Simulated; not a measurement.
in.yaml

```yaml
crystal:
  periodic: [false, false, false]
  atoms:
    - {symbol: Li, position_ang: [-0.199684, 0.000000, 0.000000]}
    - {symbol: H, position_ang: [0.687543, 0.000000, -1.488337]}
    - {symbol: H, position_ang: [0.687543, 0.000000, 1.488337]}
basis:
  gaussian: {orbitals: def2-SVPD}
total_charge: -1
magnetization: {spin_polarized: true, initial_magnetization: 8}
correlation: {method: bccd_t, electrons: outside_noble_gas}
output: {forces: true}
```

```sh
$ dft run in.yaml --threads 1 --pin off --events-out ev --progress --plain --max-ram 2393MiB
```

Q: One thing in this input was set wrong on purpose, beside settings that are merely unusual. What is the gravest fault, and what does the program do?

A: Far too many unpaired electrons. How the run ends: refused.
```
Error: a molecule whose nuclei and cores have a total charge of 5 cannot have a net charge of -1 together with 8 unpaired electrons
```

Cost: the BCCD(T)/def2-SVPD run behind this (3 atoms in its input) lasted 0.03 s of wall time on one thread of Intel Xeon at 2.6 GHz. The host was shared with other jobs. The program was a development build.
